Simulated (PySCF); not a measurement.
Magnetic shielding above rings: a mixed set.

Definitions: NICS(0) = −σiso at the ring centroid; NICS(1) = −σiso and NICS(1)zz = −σzz at ±1 Å along the ring normal z. Level: GIAO PBE0/pcSseg-1 (PySCF, non-relativistic, gas phase) on the PBE0-D3(BJ)/def2-SVP geometries, one conformer each. Atom numbers follow the mapped SMILES.

Problem. Order these rings by mean NICS(1)zz, lowest (most negative) first (ppm).
A. ring C1–C2–C3–C4–C13–C14 in `[cH:1]1[cH:2][cH:3][c:4]2[n:5][c:6]3[cH:7][cH:8][cH:9][cH:10][c:11]3[n:12][c:13]2[cH:14]1`
B. ring C2–C3–C4–P6–C7–C10 in `[CH3:1][c:2]1[cH:3][c:4]([CH3:5])[p:6][c:7]([CH:8]=[O:9])[cH:10]1`
C. ring C4–C5–C7–C8–C9–C14 in `[cH:1]1[cH:2][n:3][c:4]2[c:5]([cH:6]1)[cH:7][cH:8][c:9]1[cH:10][cH:11][cH:12][n:13][c:14]21`
D. ring C3–C6–C7–C9–C10–O11 in `[CH3:1][O:2][C@:3]1([CH2:4][Cl:5])[CH2:6][C:7](=[O:8])[CH2:9][CH2:10][O:11]1`
E. ring C4–C5–P6–C7–C8–C10 in `[CH3:1][C:2](=[O:3])[c:4]1[cH:5][p:6][cH:7][c:8]([CH3:9])[cH:10]1`
F. ring C3–C4–C5–C6–C7–N8 in `[CH2:1]=[CH:2][C:3]1=[CH:4][CH2:5][CH2:6][CH2:7][N:8]1[CH:9]1[CH2:10][CH2:11]1`
G. ring C5–N6–C7–N8–N10 in `[CH3:1][O:2][C:3](=[O:4])[c:5]1[n:6][cH:7][n:8]([SiH3:9])[n:10]1`

Solution. G (-31.6), A (-26.9), E (-25.5), B (-23.8), C (-21.0), D (1.2), F (3.0).

```json
{"SMILES": "COC(=O)c1ncn([SiH3])n1", "ring": "5-membered ring with 3 N; formal bonds all aromatic", "NICS(0)": "-12.9", "NICS(1)": "-12.4", "NICS(1)zz": "-31.6", "HOMA": "0.93", "rms pucker (Å)": "0.00", "ring atoms with four or more neighbours": "0"}
{"SMILES": "c1ccc2nc3ccccc3nc2c1", "ring": "6-membered carbocycle; formal bonds all aromatic", "NICS(0)": "-7.5", "NICS(1)": "-10.8", "NICS(1)zz": "-26.9", "HOMA": "0.64", "rms pucker (Å)": "0.00", "ring atoms with four or more neighbours": "0"}
{"SMILES": "CC(=O)c1cpcc(C)c1", "ring": "6-membered ring with P; formal bonds all aromatic", "NICS(0)": "-7.5", "NICS(1)": "-10.6", "NICS(1)zz": "-25.5", "HOMA": "0.93", "rms pucker (Å)": "0.00", "ring atoms with four or more neighbours": "0"}
{"SMILES": "Cc1cc(C)pc(C=O)c1", "ring": "6-membered ring with P; formal bonds all aromatic", "NICS(0)": "-7.0", "NICS(1)": "-10.1", "NICS(1)zz": "-23.8", "HOMA": "0.88", "rms pucker (Å)": "0.00", "ring atoms with four or more neighbours": "0"}
{"SMILES": "c1cnc2c(c1)ccc1cccnc12", "ring": "6-membered carbocycle; formal bonds all aromatic", "NICS(0)": "-5.6", "NICS(1)": "-9.2", "NICS(1)zz": "-21.0", "HOMA": "0.50", "rms pucker (Å)": "0.00", "ring atoms with four or more neighbours": "0"}
{"SMILES": "CO[C@]1(CCl)CC(=O)CCO1", "ring": "6-membered ring with O; formal bonds all single", "NICS(0)": "-0.6", "NICS(1)": "-1.6", "NICS(1)zz": "1.2", "HOMA": "–", "rms pucker (Å)": "0.21", "ring atoms with four or more neighbours": "4"}
{"SMILES": "C=CC1=CCCCN1C1CC1", "ring": "6-membered ring with N; formal bonds 1 double, 5 single", "NICS(0)": "-1.6", "NICS(1)": "-1.7", "NICS(1)zz": "3.0", "HOMA": "–", "rms pucker (Å)": "0.19", "ring atoms with four or more neighbours": "3"}
```

NICS(0) gives another order. The isotropic NICS(1) gives another order. Over the 5 rings with a HOMA value its correlation coefficient with NICS(1)zz is -0.59. HOMA uses Krygowski's 1993 parameters; it is left out where a ring has a four-coordinate atom, a triple bond, no multiple bond or a kind of bond without parameters. NICS(1) and NICS(1)zz are means over the two faces.

Cost: 7 timed runs behind this (PBE0/pcSseg-1 NMR shielding; inputs of 17 to 26 atoms) needed 24 to 82 s of wall time each (median 47 s), on 1 to 2 threads of various AMD EPYC, Arm Neoverse and Intel Xeon processors. The hosts were shared with other jobs.
